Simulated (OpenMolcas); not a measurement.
# SO2F2 (sulfuryl fluoride): a chain of runs

Aim: the energy (singlet SO2F2, HF/ANO-S-MB), then the vertical excitations (singlet SO2F2, CASSCF(2,2)/ANO-S-VDZP), then the vertical excitations (singlet SO2F2, CASPT2(2,2)/ANO-S-VDZP), then the energy (triplet SO2F2, CASPT2(2,2)/ANO-S-VDZP) of F2O2S. 

Program for the calculation: OpenMolcas 26.06.

**1. The structure to begin with**

The species is SO2F2 (5 atoms), meant as a singlet with charge 0. As SMILES, `O=S(=O)(F)F`. Geometry: relaxed at PBE0-D4/def2-TZVP.

Bond lengths: O1–S2 1.404 Å, S2–O3 1.404 Å, S2–F4 1.539 Å, S2–F5 1.539 Å. Angles: O1–S2–O3 124.9°, O1–S2–F4 108.1°, O1–S2–F5 108.1°, O3–S2–F4 108.1°, O3–S2–F5 108.1°, F4–S2–F5 95.6°.

**2. A single-point energy at HF/ANO-S-MB (run 1)**

struct.xyz reads:

```xyz
5

O     -0.388200    -0.151100     1.421700
S      0.070900    -0.096900     0.095900
O      1.129600    -0.862200    -0.418700
F     -1.140900    -0.267600    -0.837400
F      0.328600     1.377800    -0.261400
```

step1.inp reads:

```
* F2O2S Hartree-Fock

&GATEWAY
  Coord=struct.xyz
  Basis=ANO-S-MB
  Group=NoSym

&SEWARD

&SCF
  PrOrbitals=1 1
```

Run with:

```console
export MOLCAS_MEM=1860
pymolcas step1.inp > step1.log
```

Log, shortened:

```text
--- Start Module: gateway ---
[...]
--- Stop Module: gateway /rc=_RC_ALL_IS_WELL_ ---
--- Start Module: seward ---
[...]
      Basis functions           29
--- Stop Module: seward /rc=_RC_ALL_IS_WELL_ ---
--- Start Module: scf ---
[...]
       Convergence after  10 Iterations
[...]
::    Total SCF energy                               -745.1630240228
[...]
      Total spin, S                                     0.0000000000
[...]
      Total electronic charge=   50.000000
      Total            charge=   -0.000000
[...]
      Dipole Moment (debye):
      Origin of the operator (angstrom)=   -0.0128    0.0175   -0.0173
                   X= -3.7977E-01               Y=  5.1893E-01               Z= -5.1398E-01           Total=  8.2321E-01
      Quadrupole Moment (debye*angstrom):
[...]
--- Stop Module: scf /rc=_RC_ALL_IS_WELL_ ---
[...]
```

It took 2 s on 1 thread of Arm Neoverse V1, shared host; peak memory 0.37 GiB.

**3. The excited states at CASSCF(2,2)/ANO-S-VDZP (RICD fitting, 3 states averaged) (run 2)**

struct.xyz is that of step 2.

step2.inp reads:

```
&GATEWAY
COORD = struct.xyz
BASIS = ANO-S-MB
GROUP = NoSym
&SEWARD
&RASSCF
FILEORB = $CurrDir/step1.ScfOrb
SPIN = 1
NACTEL = 2 0 0
INACTIVE = 24
RAS2 = 2
CIROOT = 3 3 1
ORBLISTING = Nothing
>>> COPY $Project.RunFile RUNFIL1
>>> COPY $Project.RasOrb INPORB
&GATEWAY
COORD = struct.xyz
BASIS = ANO-S-VDZP
GROUP = NoSym
RICD
&SEWARD
>>> COPY $Project.RunFile RUNFIL2
&EXPBAS
&RASSCF
FILEORB = $Project.ExpOrb
SPIN = 1
NACTEL = 2 0 0
INACTIVE = 24
RAS2 = 2
CIROOT = 3 3 1
ORBLISTING = Nothing
```

Run with:

```console
export MOLCAS_MEM=1860
pymolcas step2.inp > step2.log
```

Log, shortened:

```text
--- Start Module: gateway ---
[...]
      Basis functions           29
[...]
      Number of active orbitals                  2
[...]
      Spin quantum number                      0.0
[...]
      Active orbitals                            2
[...]
      Number of CSFs                             3
[...]
      Number of root(s) required                 3
[...]
      Convergence after 34 iterations
[...]
      printout of CI-coefficients larger than  0.05 for root  1
      energy=    -745.129848
      conf/sym  11     Coeff  Weight
             1  20   0.49563 0.24565
             2  ud  -0.71323 0.50870
             3  02   0.49563 0.24565
[...]
      Natural orbitals and occupation numbers for root  1
      sym 1:   0.000151   1.999849
      Natural orbitals and occupation numbers for root  2
      sym 1:   1.000003   0.999997
      Natural orbitals and occupation numbers for root  3
      sym 1:   1.999849   0.000151
      ************************************************************************************************************************
      *                                                    Final results                                                     *
[...]
::    RASSCF root number  1 Total energy:   -745.12984841
::    RASSCF root number  2 Total energy:   -744.85703391
::    RASSCF root number  3 Total energy:   -744.36104178
[...]
      Basis functions           74
[...]
--- Start Module: expbas ---
[...]
      Convergence after 16 iterations
[...]
      Natural orbitals and occupation numbers for root  1
      sym 1:   0.000092   1.999908
      Natural orbitals and occupation numbers for root  2
      sym 1:   0.999998   1.000002
      Natural orbitals and occupation numbers for root  3
      sym 1:   1.999908   0.000092
      ************************************************************************************************************************
      *                                                    Final results                                                     *
[...]
::    RASSCF root number  1 Total energy:   -746.10770012
::    RASSCF root number  2 Total energy:   -745.74926060
::    RASSCF root number  3 Total energy:   -745.23904696
[...]
      Dipole Moment (debye):
      Origin of the operator (angstrom)=   -0.0128    0.0175   -0.0173
                   X=  6.4265E-01               Y= -8.8282E-01               Z=  8.7207E-01           Total=  1.3975E+00
      Quadrupole Moment (debye*angstrom):
[...]
```

Run time: 9.3 s. Hardware: 1 thread of Arm Neoverse V1, shared host; peak memory 0.37 GiB.

The roots found:

```tsv
excited state	energy (eV)
1	9.754
2	23.637
```

Run 3 isn't shown in full; the table further down has it.

**4. The triplet: the energy at CASPT2(2,2)/ANO-S-VDZP (RICD fitting, ipea shift 0.25 Eh, pt2 variant SS) (run 4)**

step4.input reads:

```
&GATEWAY
  Coord
  5
  angstrom
  O       -0.388200      -0.151100       1.421700
  S        0.070900      -0.096900       0.095900
  O        1.129600      -0.862200      -0.418700
  F       -1.140900      -0.267600      -0.837400
  F        0.328600       1.377800      -0.261400
  Basis=ANO-S-VDZP
  Group=NoSym
  RICD

&SEWARD

&RASSCF
  FileOrb=$CurrDir/step2.RasOrb
  Spin=3
  Nactel=2 0 0
  Inactive=24
  Ras2=2
  OrbListing=Nothing

&CASPT2
  Imaginary=0.2

&RASSI
  NrOfJobIphs=1 all
  IphNames
  JOBMIX
  EJob
```

Run with:

```console
export MOLCAS_MEM=1860
pymolcas step4.input > step4.log
```

Log, shortened:

```text
--- Start Module: gateway ---
[...]
--- Stop Module: gateway /rc=_RC_ALL_IS_WELL_ ---
[...]
      Basis functions           74
[...]
      Number of active orbitals                  2
[...]
      Spin quantum number                      1.0
[...]
      Active orbitals                            2
[...]
      Number of CSFs                             1
[...]
      Number of root(s) required                 1
[...]
      Convergence after 49 iterations
[...]
      printout of CI-coefficients larger than  0.05 for root  1
      energy=    -745.803718
      conf/sym  11     Coeff  Weight
             1  uu   1.00000 1.00000
      Natural orbitals and occupation numbers for root  1
      sym 1:   1.000000   1.000000
      ************************************************************************************************************************
      *                                                    Final results                                                     *
[...]
::    RASSCF root number  1 Total energy:   -745.80371760
[...]
      Total electronic charge=   50.000000
      Total            charge=   -0.000000
[...]
      Dipole Moment (debye):
      Origin of the operator (angstrom)=   -0.0128    0.0175   -0.0173
                   X= -2.7291E+00               Y= -1.9677E-01               Z=  1.6118E+00           Total=  3.1756E+00
      Quadrupole Moment (debye*angstrom):
[...]
--- Start Module: caspt2 ---
[...]
      E2 (Variational):          -0.8783503191
      Total energy:            -746.6820679213
[...]
      Reference weight:           0.80494
[...]
::    CASPT2 Root  1     Total energy:   -746.68206792
[...]
--- Stop Module: caspt2 /rc=_RC_ALL_IS_WELL_ ---
--- Start Module: rassi ---
[...]
 ###    WARNING: EJOB used when HEFF is available, possible                  ###
 ###    extra interaction between states is ignored!                         ###
 ###############################################################################
[...]
::    RASSI State    1     Total energy:    -746.68206792126387
[...]
  SPIN-FREE ENERGIES:
  (Shifted by EMIN (a.u.) =       -746.6820679213)
 SF State       Relative EMIN(au)   Rel lowest level(eV)    D:o, cm**(-1)
     1             0.0000000000        0.0000000000              0.0000
[...]
--- Stop Module: rassi /rc=_RC_ALL_IS_WELL_ ---
[...]
```

Wall time 9.9 s (1 thread of Arm Neoverse V1, shared host); peak memory 0.083 GiB.

**5. All runs side by side**

```tsv
run	level	integral approximation	task	partner	energy (Eh)	dipole moment (D) of the reference	wall time
1	HF/ANO-S-MB	none	energy	base	-745.163024	0.82	2 s
2	CASSCF(2,2)/ANO-S-VDZP (RICD fitting, 3 states averaged)	RICD	excited	base	-746.107700	1.38	9.3 s
3	CASPT2(2,2)/ANO-S-VDZP (RICD fitting, ipea shift 0.25 Eh, pt2 variant MS, 3 states averaged)	RICD	excited	base	-747.046931	1.38	6.3 s
4	CASPT2(2,2)/ANO-S-VDZP (RICD fitting, ipea shift 0.25 Eh, pt2 variant SS)	RICD	energy	triplet	–	–	9.9 s
```

**6. Results**

| quantity | value |
| --- | --- |
| run 3, CASPT2(2,2)/ANO-S-VDZP: energy of the lowest of 3 roots | -747.04693 Eh |
| run 3, CASPT2(2,2)/ANO-S-VDZP: dipole moment (CASSCF density) | 1.38 D |
| run 3, CASPT2(2,2)/ANO-S-VDZP: lowest excitation energy within this active space | 9.06 eV |

In words: In run 1 the basis is minimal, so the values are rough. All runs together took 28 s, the longest 9.9 s. 1 of the 4 runs ended normally but are set aside, since settings or state are in doubt.
